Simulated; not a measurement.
fcc Fe (high-temperature phase) was calculated with PBEsol (plane waves, PAW).

Settings: plane-wave cutoff 500 eV, 28×28×20 k mesh (along the axes of the cell as run), Fermi–Dirac smearing 0.1 eV, no spin polarisation, no spin polarisation, scalar-relativistic PAW data made under PBE.

Computed at the level's own relaxed cell.

Q: What does this level give for the volume per atom and lattice constant a?

A: 
- volume per atom = 9.89 Å³/atom
- lattice constant a = 3.407 Å

The run finds no gap.

Note: the volume lies 17 % below that of the published cell.

The result took roughly 5 core-minutes.
